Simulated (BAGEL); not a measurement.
# HF/STO-3G (density fitting with qzvpp-jkfit) run of C3H4F2 (SMILES F/C=C/CF)

What is the vertical singlet–triplet gap of C3H4F2 at HF/STO-3G (density fitting with qzvpp-jkfit)? 

The results are computed with BAGEL 1.2.2.

### Step 1. Starting point

C3H4F2: 9 atoms, total charge 0, spin state singlet. As SMILES, `F/C=C/CF`. Geometry: relaxed at PBE0-D4/def2-TZVP. This is one conformer, not always the lowest.

Bond lengths: F1–C2 1.332 Å, C2–C3 1.320 Å, C3–C4 1.482 Å, C4–F5 1.388 Å, C2–H6 1.085 Å, C3–H7 1.085 Å, C4–H8 1.094 Å, C4–H9 1.094 Å. Some angles: F1–C2–C3 122.5°, C2–C3–C4 121.0°, C3–C4–F5 110.6°, F1–C2–H6 112.4°, C3–C2–H6 125.1°, C2–C3–H7 120.0°, C4–C3–H7 118.9°, C3–C4–H8 111.2°, C3–C4–H9 111.3°, F5–C4–H8 107.9°.

### Step 2. The energy at HF/STO-3G (density fitting with qzvpp-jkfit)

The input, calc.json:

```json
{ "bagel": [

{
  "title": "molecule",
  "basis": "sto-3g",
  "df_basis": "qzvpp-jkfit",
  "angstrom": true,
  "geometry": [
    { "atom": "F", "xyz": [      -2.209900,      -0.026000,       1.314000 ] },
    { "atom": "C", "xyz": [      -1.254900,      -0.268300,       0.418300 ] },
    { "atom": "C", "xyz": [      -0.069300,       0.309000,       0.473200 ] },
    { "atom": "C", "xyz": [       0.980100,      -0.003600,      -0.525800 ] },
    { "atom": "F", "xyz": [       1.279200,       1.118700,      -1.286000 ] },
    { "atom": "H", "xyz": [      -1.566100,      -0.985700,      -0.334400 ] },
    { "atom": "H", "xyz": [       0.150200,       1.024100,       1.258600 ] },
    { "atom": "H", "xyz": [       0.654400,      -0.794800,      -1.207600 ] },
    { "atom": "H", "xyz": [       1.910300,      -0.315800,      -0.041200 ] }
  ]
},

{ "title": "hf" },

{ "title": "print", "file": "orbitals.molden", "orbitals": true }

]}
```

Command:

```
$ BAGEL_NUM_THREADS=1 BAGEL calc.json > calc.out
```

The log of the run:

```text
* using 1 threads per process

  ===============================================================
  ===============================================================

  *** Geometry ***

  { "atom" : "F", "xyz" : [     -4.176106,     -0.049133,      2.483100 ] },
  { "atom" : "C", "xyz" : [     -2.371417,     -0.507014,      0.790472 ] },
  { "atom" : "C", "xyz" : [     -0.130958,      0.583925,      0.894218 ] },
  { "atom" : "C", "xyz" : [      1.852121,     -0.006803,     -0.993618 ] },
  { "atom" : "F", "xyz" : [      2.417338,      2.114037,     -2.430188 ] },
  { "atom" : "H", "xyz" : [     -2.959500,     -1.862703,     -0.631924 ] },
  { "atom" : "H", "xyz" : [      0.283837,      1.935269,      2.378409 ] },
  { "atom" : "H", "xyz" : [      1.236637,     -1.501954,     -2.282033 ] },
  { "atom" : "H", "xyz" : [      3.609944,     -0.596776,     -0.077857 ] },

  Number of auxiliary basis functions:      451

  Since a DF basis is specified, we compute 2- and 3-index integrals:
    o Being stored without compression. Storage requirement is 0.003 GB

  Number of basis functions:       29
  Number of electrons      :       40

    * METHOD: MOLECULE                             0.12

  *** RHF ***

  === Nuclear Repulsion ===
   165.3018496539

      * DIIS with orbital gradients will be used.

  === RHF iteration (sto-3g) ===
      0       -310.44312911          0.01996444           0.01
      1       -310.55329026          0.00516498           0.01
      2       -310.56066069          0.00128330           0.01
      3       -310.56146300          0.00038528           0.01
      4       -310.56151181          0.00011290           0.01
      5       -310.56151935          0.00002122           0.01
      6       -310.56151963          0.00000539           0.01
      7       -310.56151965          0.00000124           0.01
      8       -310.56151965          0.00000031           0.01
      9       -310.56151965          0.00000011           0.01
     10       -310.56151965          0.00000003           0.01
     11       -310.56151965          0.00000001           0.01
    * SCF iteration converged.

    * Permanent dipole moment:
           (   -0.056223,     0.468136,    -0.029698) a.u.

    * METHOD: HF                                   0.21

    * METHOD: PRINT                                0.00

  ===============================================================
```

Wall time 0.46 s (1 thread of Arm Neoverse V2, shared host).

### Step 3. The triplet, same level

The input, hf.json:

```json
{ "bagel": [

{
  "title": "molecule",
  "basis": "sto-3g",
  "df_basis": "qzvpp-jkfit",
  "angstrom": true,
  "geometry": [
    { "atom": "F", "xyz": [      -2.209900,      -0.026000,       1.314000 ] },
    { "atom": "C", "xyz": [      -1.254900,      -0.268300,       0.418300 ] },
    { "atom": "C", "xyz": [      -0.069300,       0.309000,       0.473200 ] },
    { "atom": "C", "xyz": [       0.980100,      -0.003600,      -0.525800 ] },
    { "atom": "F", "xyz": [       1.279200,       1.118700,      -1.286000 ] },
    { "atom": "H", "xyz": [      -1.566100,      -0.985700,      -0.334400 ] },
    { "atom": "H", "xyz": [       0.150200,       1.024100,       1.258600 ] },
    { "atom": "H", "xyz": [       0.654400,      -0.794800,      -1.207600 ] },
    { "atom": "H", "xyz": [       1.910300,      -0.315800,      -0.041200 ] }
  ]
},

{
  "title": "uhf",
  "nopen": 2
},

{
  "title": "print",
  "file": "orbitals.molden",
  "orbitals": true
}

]}
```

Command:

```
$ BAGEL_NUM_THREADS=1 BAGEL hf.json > hf.out
```

The log of the run:

```text
* using 1 threads per process

  ===============================================================
  ===============================================================

  *** Geometry ***

  { "atom" : "F", "xyz" : [     -4.176106,     -0.049133,      2.483100 ] },
  { "atom" : "C", "xyz" : [     -2.371417,     -0.507014,      0.790472 ] },
  { "atom" : "C", "xyz" : [     -0.130958,      0.583925,      0.894218 ] },
  { "atom" : "C", "xyz" : [      1.852121,     -0.006803,     -0.993618 ] },
  { "atom" : "F", "xyz" : [      2.417338,      2.114037,     -2.430188 ] },
  { "atom" : "H", "xyz" : [     -2.959500,     -1.862703,     -0.631924 ] },
  { "atom" : "H", "xyz" : [      0.283837,      1.935269,      2.378409 ] },
  { "atom" : "H", "xyz" : [      1.236637,     -1.501954,     -2.282033 ] },
  { "atom" : "H", "xyz" : [      3.609944,     -0.596776,     -0.077857 ] },

  Number of auxiliary basis functions:      451

  Since a DF basis is specified, we compute 2- and 3-index integrals:
    o Being stored without compression. Storage requirement is 0.003 GB

  Number of basis functions:       29
  Number of electrons      :       40

    * METHOD: MOLECULE                             0.12

  *** Open-shell HF ***

  === Nuclear Repulsion ===
   165.3018496539

      * DIIS with orbital gradients will be used.

  === UHF iteration (sto-3g) ===
      0       -310.29675903          0.03610024           0.03
      1       -310.41382344          0.00940125           0.03
      2       -310.42431850          0.00301317           0.03
      3       -310.42591782          0.00127110           0.03
      4       -310.42663554          0.00052411           0.03
      5       -310.42680598          0.00010574           0.03
      6       -310.42681378          0.00002025           0.03
      7       -310.42681476          0.00000739           0.03
      8       -310.42681505          0.00000407           0.03
      9       -310.42681520          0.00000147           0.03
     10       -310.42681521          0.00000065           0.03
     11       -310.42681521          0.00000027           0.03
     12       -310.42681521          0.00000013           0.03
     13       -310.42681521          0.00000004           0.03
     14       -310.42681521          0.00000002           0.03
     15       -310.42681521          0.00000001           0.03
    * SCF iteration converged.

    * S^2 (UHF) is 2.0217

    * Permanent dipole moment:
           (   -0.163817,     0.386174,    -0.066015) a.u.

    * METHOD: UHF                                  0.47

    * METHOD: PRINT                                0.00

  ===============================================================
```

Wall time 0.72 s (1 thread of Arm Neoverse V2, shared host).

### Step 4. Results

Level: HF/STO-3G (density fitting with qzvpp-jkfit).

| quantity | value |
| --- | --- |
| singlet: total energy | -310.56152 Eh |
| singlet: dipole moment | 1.20 D |
| singlet: HOMO energy | -8.36 eV |
| singlet: LUMO energy | 8.08 eV |
| singlet: HOMO–LUMO gap | 16.44 eV |
| triplet: total energy | -310.42682 Eh |
| triplet: dipole moment | 1.08 D |
| triplet: ⟨S²⟩ | 2.022 |
| vertical energy of the triplet above the singlet | 3.665 eV |

At this shape the triplet lies 3.67 eV (85 kcal/mol) above the singlet. In a minimal basis such a difference can be off by several eV, whatever the method.
